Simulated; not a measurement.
C₃HFN₂, SMILES N#CC(F)C#N, a single point in a Gaussian basis

With the Python package of the program (0.2.0).

The cells in order, each with its output:

In [1]:
```python
from pathlib import Path
import json

import dft as az
import numpy as np
import pandas as pd
from rdkit import Chem
from rdkit.Chem import AllChem
```

In [2]:
```python
# a force-field geometry from the SMILES
rd = Chem.AddHs(Chem.MolFromSmiles("N#CC(F)C#N"))
AllChem.EmbedMolecule(rd, randomSeed=768)
AllChem.UFFOptimizeMolecule(rd)
system = az.Crystal.molecule()
for atom, xyz in zip(rd.GetAtoms(), rd.GetConformer().GetPositions()):
    system = system.atom(atom.GetSymbol(), xyz.round(5).tolist())
```

In [3]:
```python
job = (
    system.calculation()
    .basis(gaussian="cc-pVDZ")
    .functional("B3LYP")
    .forces()
    .orbitals()
)
out = job.run(threads=1, runs_dir="out")
r = out.report
```

In [4]:
```python
r["mean_field"]["state"]["spin_squared"]
```
Out [4]:
```text
3.197442310920451e-14
```

In [5]:
```python
{key: value for key, value in r.items() if isinstance(value, (int, float)) and "ev" in key}
```
Out [5]:
```text
{'free_energy_ev': -8822.216166821685, 'reference_energy_ev': -8822.216166821685}
```

In [6]:
```python
print("reference energy %16.6f eV" % r["reference_energy_ev"])
print("total energy     %16.6f eV" % r["free_energy_ev"])
print("occupied (up, down):", r["n_occupied"], " virtual:", r["n_virtual"], " frozen:", r["n_frozen"])
```
```text
reference energy     -8822.216167 eV
total energy         -8822.216167 eV
occupied (up, down): [21, 21]  virtual: [68, 68]  frozen: 0
```

In [7]:
```python
symbols = [site.symbol for site in system.cartesian_sites]
print("forces (eV/A)")
for symbol, f in zip(symbols, r["forces_ev_ang"]):
    print(f"  {symbol:2s} {f[0]:9.4f} {f[1]:9.4f} {f[2]:9.4f}")
```
```text
forces (eV/A)
  N     0.2528   -0.1486    0.0034
  C     0.1793   -0.0262    0.0511
  C    -0.0052    0.2762   -0.0103
  F    -0.0032    0.1234    0.0853
  C    -0.1783   -0.0321    0.0475
  N    -0.2480   -0.1584   -0.0018
  H     0.0025   -0.0343   -0.1753
```

In [8]:
```python
charges = r["charge_distribution"]
table = pd.DataFrame({"atom": symbols, "mulliken": charges["mulliken_charges_e"], "lowdin": charges["lowdin_charges_e"]})
print(table.round(3).to_string())
print("dipole (e A):", np.round(charges["dipole_moment_e_ang"], 4) + 0.0)
```
```text
  atom  mulliken  lowdin
0    N    -0.057   0.224
1    C    -0.050  -0.276
2    C     0.297  -0.137
3    F    -0.183   0.189
4    C    -0.050  -0.276
5    N    -0.057   0.224
6    H     0.101   0.050
dipole (e A): [-0.0118  0.4569  0.3254]
```

In [9]:
```python
lines = Path(r["orbitals_path"]).read_text().splitlines()
field_of = lambda key: [line.split("=")[1].strip() for line in lines if line.startswith(key)]
orbitals = [(27.211386 * float(e), s, float(n)) for e, s, n in zip(field_of("Ene="), field_of("Spin="), field_of("Occup="))]
homo = max(e for e, _, n in orbitals if n > 0.5)
lumo = min(e for e, _, n in orbitals if n < 0.5)
for e, spin, n in sorted(orbitals):
    if homo - 6 < e < lumo + 5:
        print(f"{spin:6s} {e:10.3f} eV  occupation {n:.0f}")
with open("c3hfn2.json", "w") as handle:
    json.dump({k: r[k] for k in ("free_energy_ev", "reference_energy_ev", "n_occupied", "n_virtual")}, handle, indent=1)
```
```text
Alpha     -15.773 eV  occupation 2
Alpha     -12.313 eV  occupation 2
Alpha     -11.946 eV  occupation 2
Alpha     -11.197 eV  occupation 2
Alpha     -10.965 eV  occupation 2
Alpha     -10.677 eV  occupation 2
Alpha     -10.381 eV  occupation 2
Alpha     -10.217 eV  occupation 2
Alpha     -10.137 eV  occupation 2
Alpha      -1.913 eV  occupation 0
Alpha      -0.850 eV  occupation 0
Alpha       0.190 eV  occupation 0
Alpha       0.780 eV  occupation 0
Alpha       0.966 eV  occupation 0
```

`c3hfn2.json`, as written:
```json
{
 "free_energy_ev": -8822.216166821685,
 "reference_energy_ev": -8822.216166821685,
 "n_occupied": [
  21,
  21
 ],
 "n_virtual": [
  68,
  68
 ]
}
```

Caveats:
- Total energies depend on the basis set; only differences at equal settings carry meaning.
- The geometry is a force-field or estimated start, not a minimum of this method, and the basis set is short of its limit.
- The Löwdin charges here are taken after orthogonalising the functions within each atom; they differ from plain Löwdin charges, and their signs can be unphysical.
- Alpha marks a spatial orbital of a restricted run, filled by both spins.
- b3lyp holds the VWN-RPA fit, as in Gaussian; the form of ORCA and Turbomole is b3lyp5.
- Levels such as HOMO and LUMO are orbital energies: with these approximate functionals they aren't the ionisation energy and electron affinity, and their gap isn't the fundamental gap.
- Wall time of the script: 4.2 s on 1 thread of Arm Neoverse V1, on a shared host, peak memory 0.32 GiB.

(Lines on the test bed's own set-up are left out of the output.)
